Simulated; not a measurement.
Compare A (`C=C(C)C(=O)Cl`) with its isomer B (`ClC1=CCOC1`).

Isolated molecules relaxed with PBE0-D4/def2-TZVP; ΔE leaves out vibrations. CCSD(T)/CBS adds triple-zeta CCSD(T) − MP2 to the extrapolated MP2 energy (def2 sets, frozen cores). DFT in def2-TZVPP. One conformer a species, not always the lowest.

Problem. Which isomer does CCSD(T)/CBS put lower? Give the gap. (Best estimate.)

Solution. The program gave: A, by 15.8 kcal/mol.

Problem. Give E(B) − E(A) in kcal/mol with r2SCAN-D4, B2PLYP, MP2/def2-TZVPP, ωB97M-V, HF/def2-TZVPP, PBE-D4, CCSD(T)/def2-TZVPP. (Best estimate.)

Solution. The calculation gave: r2SCAN-D4 19.2, B2PLYP 18.9, MP2/def2-TZVPP 16.8, ωB97M-V 15.9, HF/def2-TZVPP 14.6, PBE-D4 18.7, CCSD(T)/def2-TZVPP 16.5. None reverses the order clearly.

Largest T1 diagnostic: 0.014.

In def2-TZVPP, CCSD(T) changes the Hartree–Fock value by +1.8 kcal/mol (the triples alone add +1.7 kcal/mol) and MP2 changes it by +2.1 kcal/mol. From PBE to PBE0 (25 % exact exchange), in def2-TZVPP and without D4, E(B) − E(A) moves by −4.5 kcal/mol.

Wall times of runs on species here (11 atoms): PBE-D4/def2-TZVPP single point (2 runs), 2.6 to 2.9 s each; CCSD(T)/def2-TZVPP single point (2 runs), 3.4 to 3.9 min each. They ran on 4 threads of Arm Neoverse V2. The hosts were shared, and the program was a development build.
